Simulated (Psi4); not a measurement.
# M06-L/cc-pVDZ run of C3H6F2 (SMILES FCCCF), part 2 of 2

Psi4 1.11. Earlier steps stand in the parts before.

## (3) The distorted shape, same level

Input file job.py:

```python
import psi4

psi4.set_memory(1600000000)
psi4.set_num_threads(1)
psi4.set_output_file('c3h6f2.out', False)

mol = psi4.geometry("""
0 1
F
C 1 1.383146
C 2 1.7359 1 109.75872
C 3 1.507237 2 112.39969 1 -178.91515
F 4 1.386267 3 110.30216 2 -63.01855
H 2 1.095592 1 107.72206 3 -121.11685
H 2 1.092722 6 108.87347 1 116.80696
H 3 1.09347 4 109.62604 5 59.14143
H 3 1.094927 8 107.43834 4 -117.54186
H 4 1.095414 5 107.32996 3 -121.77506
H 4 1.092972 10 108.76868 5 116.21199
symmetry c1
no_reorient
no_com
""")

psi4.set_options({
    'puream': True,
    'e_convergence': 1e-09,
    'd_convergence': 1e-08,
    'scf_type': 'pk',
    'dft_radial_points': 99,
    'dft_spherical_points': 590,
})

e = psi4.energy('m06-l/cc-pVDZ')
print(f'm06-l/cc-pVDZ energy: {e:.10f} Eh')
```

Launch:

```
$ python job.py
```

c3h6f2.out:

```text
Psi4 1.11 release

   => Loading Basis Set <=

    Name: CC-PVDZ
    Role: ORBITAL
    Keyword: BASIS

         ---------------------------------------------------------
                                   SCF
                              RKS Reference
                        1 Threads,   1525 MiB Core
         ---------------------------------------------------------

  ==> Geometry <==

    Molecular point group: c1
    Full point group: C1

    Geometry (in Angstrom), charge = 0, multiplicity = 1:

       Center              X                  Y                   Z               Mass
    ------------   -----------------  -----------------  -----------------  -----------------
         F           -0.249680235243     0.858002646497    -2.154315828356    18.998403162730
         C           -0.249680235243     0.858002646497    -0.771169828356    12.000000000000
         C           -0.249680235243    -0.775695504800    -0.184331553829    12.000000000000
         C           -0.276063720557    -0.845229360371     1.321069498649    12.000000000000
         F            0.869683108102    -0.270764548024     1.849265086743    18.998403162730
         H           -1.143121972456     1.397319587646    -0.437671807884     1.007825032230
         H            0.637009051517     1.400715080939    -0.434588944273     1.007825032230
         H            0.632463083754    -1.300800510417    -0.560847873161     1.007825032230
         H           -1.131640301896    -1.298162717336    -0.569090683654     1.007825032230
         H           -1.133359150945    -0.303188434374     1.734794057959     1.007825032230
         H           -0.316116337915    -1.881862178641     1.665127605242     1.007825032230

  Running in c1 symmetry.

  Rotational constants: A =      0.42767  B =      0.07246  C =      0.06677 [cm^-1]
  Rotational constants: A =  12821.29963  B =   2172.19953  C =   2001.60535 [MHz]
  Nuclear repulsion =  178.981999032342799

  Charge       = 0
  Multiplicity = 1
  Electrons    = 42
  Nalpha       = 21
  Nbeta        = 21

  ==> Algorithm <==

  SCF Algorithm Type is PK.
  DIIS enabled.
  MOM disabled.
  Fractional occupation disabled.
  Guess Type is SAD.
  Energy threshold   = 1.00e-09
  Density threshold  = 1.00e-08
  Integral threshold = 1.00e-12

  ==> Primary Basis <==

  Basis Set: CC-PVDZ
    Blend: CC-PVDZ
    Number of shells: 48
    Number of basis functions: 100
    Number of Cartesian functions: 105
    Spherical Harmonics?: true
    Max angular momentum: 2

  ==> DFT Potential <==

   => LibXC <=

    Version 7.1.2

   => Composite Functional: M06-L <=

    M06-L Meta-GGA XC Functional

    Deriv               =              1
    GGA                 =           TRUE
    Meta                =           TRUE

    Exchange Hybrid     =          FALSE
    MP2 Hybrid          =          FALSE

   => Exchange Functionals <=

    1.0000   XC_MGGA_X_M06_L

   => Correlation Functionals <=

    1.0000   XC_MGGA_C_M06_L

   => LibXC Density Thresholds  <==

    XC_MGGA_C_M06_L:  1.00E-12
    XC_MGGA_X_M06_L:  1.00E-15

   => Molecular Quadrature <=

    Radial Scheme          =       TREUTLER
    Pruning Scheme         =           NONE
    Nuclear Scheme         =       TREUTLER

    Blocking Scheme        =         OCTREE
    BS radius alpha        =              1
    Pruning alpha          =              1
    Radial Points          =             99
    Spherical Points       =            590
    Total Points           =         604851
    Total Blocks           =           4312
    Max Points             =            256
    Max Functions          =            100
    Weights Tolerance      =       1.00E-15

  ==> Integral Setup <==

  Using in-core PK algorithm.
   Calculation information:
      Number of atoms:                  11
      Number of AO shells:              48
      Number of primitives:            140
      Number of atomic orbitals:       105
      Number of basis functions:       100

      Integral cutoff                 1.00e-12
      Number of threads:                 1

  Performing in-core PK
  Using 25507550 doubles for integral storage.
  We computed 643306 shell quartets total.
  Whereas there are 692076 unique shell quartets.

  ==> DiskJK: Disk-Based J/K Matrices <==

    J tasked:                  Yes
    K tasked:                   No
    wK tasked:                  No
    Memory [MiB]:              762
    Schwarz Cutoff:          1E-12

  Cached 10.0% of DFT collocation blocks in 0.368 [GiB].

  Minimum eigenvalue in the overlap matrix is 5.7936080024E-03.
  Reciprocal condition number of the overlap matrix is 1.0727106055E-03.
    Using symmetric orthogonalization.

  ==> Pre-Iterations <==

  SCF Guess: Superposition of Atomic Densities via on-the-fly atomic UHF (no occupation information).

   -------------------------
    Irrep   Nso     Nmo
   -------------------------
     A        100     100
   -------------------------
    Total     100     100
   -------------------------

  ==> Iterations <==

                        Total Energy        Delta E     RMS |[F,P]|

   @RKS iter SAD:  -316.80684621209161   -3.16807e+02   0.00000e+00
   @RKS iter   1:  -317.33712296025055   -5.30277e-01   6.34424e-03 DIIS/ADIIS
   @RKS iter   2:  -317.23162958976354    1.05493e-01   7.70429e-03 DIIS/ADIIS
   @RKS iter   3:  -317.55247961953302   -3.20850e-01   8.67278e-04 DIIS/ADIIS
   @RKS iter   4:  -317.55481329144487   -2.33367e-03   4.14538e-04 DIIS/ADIIS
   @RKS iter   5:  -317.55544101535190   -6.27724e-04   8.56239e-05 DIIS
   @RKS iter   6:  -317.55546668280067   -2.56674e-05   3.30504e-05 DIIS
   @RKS iter   7:  -317.55547097924210   -4.29644e-06   1.21035e-05 DIIS
   @RKS iter   8:  -317.55547161407145   -6.34829e-07   1.33765e-06 DIIS
   @RKS iter   9:  -317.55547162314150   -9.07005e-09   2.84975e-07 DIIS
   @RKS iter  10:  -317.55547162354884   -4.07340e-10   1.45525e-07 DIIS
   @RKS iter  11:  -317.55547162362870   -7.98650e-11   3.58203e-08 DIIS
   @RKS iter  12:  -317.55547162363376   -5.05906e-12   5.35768e-09 DIIS
  Energy and wave function converged.

  ==> Post-Iterations <==

   Electrons on quadrature grid:
      Ntotal   =   41.9999993826 ; deviation = -6.174e-07

    Orbital Energies [Eh]
    ---------------------

    Doubly Occupied:

       1A    -24.490134     2A    -24.488003     3A    -10.143352
       4A    -10.136043     5A    -10.081140     6A     -1.168703
       7A     -1.168066     8A     -0.742690     9A     -0.645934
      10A     -0.577354    11A     -0.464223    12A     -0.460339
      13A     -0.443447    14A     -0.434635    15A     -0.412696
      16A     -0.386666    17A     -0.358053    18A     -0.311182
      19A     -0.297536    20A     -0.293979    21A     -0.273053

    Virtual:

      22A      0.064219    23A      0.076772    24A      0.089115
      25A      0.097322    26A      0.117929    27A      0.120093
      28A      0.133533    29A      0.161783    30A      0.163993
      31A      0.221249    32A      0.401939    33A      0.451995
      34A      0.459552    35A      0.469214    36A      0.494936
      37A      0.506668    38A      0.546148    39A      0.555412
      40A      0.583346    41A      0.598275    42A      0.615000
      43A      0.640593    44A      0.646163    45A      0.669225
      46A      0.707302    47A      0.861036    48A      0.880842
      49A      0.896282    50A      1.038127    51A      1.078168
      52A      1.092463    53A      1.105860    54A      1.209039
      55A      1.241404    56A      1.278011    57A      1.293461
      58A      1.298222    59A      1.341602    60A      1.394556
      61A      1.403003    62A      1.446616    63A      1.557883
      64A      1.570888    65A      1.606928    66A      1.615491
      67A      1.623896    68A      1.654321    69A      1.661010
      70A      1.667210    71A      1.678290    72A      1.718602
      73A      1.749162    74A      1.838861    75A      1.849943
      76A      1.899702    77A      1.933632    78A      2.051615
      79A      2.121432    80A      2.147390    81A      2.207383
      82A      2.243276    83A      2.367128    84A      2.385781
      85A      2.416938    86A      2.503019    87A      2.521344
      88A      2.547145    89A      2.572874    90A      2.584079
      91A      3.614925    92A      3.620367    93A      3.621496
      94A      3.629654    95A      3.817726    96A      3.841255
      97A      3.848631    98A      3.862752    99A      4.063248
     100A      4.077145

    Final Occupation by Irrep:
              A
    DOCC [    21 ]
    NA   [    21 ]
    NB   [    21 ]

  @RKS Final Energy:  -317.55547162363376

   => Energetics <=

    Nuclear Repulsion Energy =            178.9819990323427987
    One-Electron Energy =                -791.9472032154642420
    Two-Electron Energy =                 334.8403816988027302
    DFT Exchange-Correlation Energy =     -39.4306491393151290
    Empirical Dispersion Energy =           0.0000000000000000
    VV10 Nonlocal Energy =                  0.0000000000000000
    Total Energy =                       -317.5554716236337640

Computation Completed

Properties will be evaluated at   0.000000,   0.000000,   0.000000 [a0]

Properties computed using the SCF density matrix

 Multipole Moments:

 ------------------------------------------------------------------------------------
     Multipole            Electronic (a.u.)      Nuclear  (a.u.)        Total (a.u.)
 ------------------------------------------------------------------------------------

 L = 1.  Multiply by 2.5417464519 to convert [e a0] to [Debye]
 Dipole X            :          2.3705977           -2.8861502           -0.5155525
 Dipole Y            :          2.1095819           -2.4157684           -0.3061865
 Dipole Z            :         -1.2693751            1.5980930            0.3287178
 Magnitude           :                                                    0.6838128

 ------------------------------------------------------------------------------------

	total time  =         55 seconds =       0.92 minutes
```

On the terminal:

```text
m06-l/cc-pVDZ energy: -317.5554716236 Eh
```

Wall time 56 s (1 thread of Intel Xeon Platinum 8488C (Sapphire Rapids), shared host); peak memory 0.85 GiB.

## (4) Results

This closing draws on all 2 parts.

Level: M06-L/cc-pVDZ.

| quantity | value |
| --- | --- |
| first shape: total energy | -317.57443 Eh |
| first shape: dipole moment | 1.80 D |
| first shape: HOMO energy | -7.72 eV |
| first shape: LUMO energy | 1.67 eV |
| first shape: HOMO–LUMO gap | 9.39 eV |
| distorted shape: total energy | -317.55547 Eh |
| distorted shape: dipole moment | 1.74 D |
| distorted shape: HOMO energy | -7.43 eV |
| distorted shape: LUMO energy | 1.75 eV |
| distorted shape: HOMO–LUMO gap | 9.18 eV |
| energy change with the C2–C3 bond stretched from 1.509 to 1.736 Å | 0.516 eV |

**Reading.** With the C2–C3 bond stretched from 1.509 to 1.736 Å the energy rises by 0.52 eV (49.8 kJ/mol). The first shape isn't relaxed at this level, so the change isn't measured from a minimum.
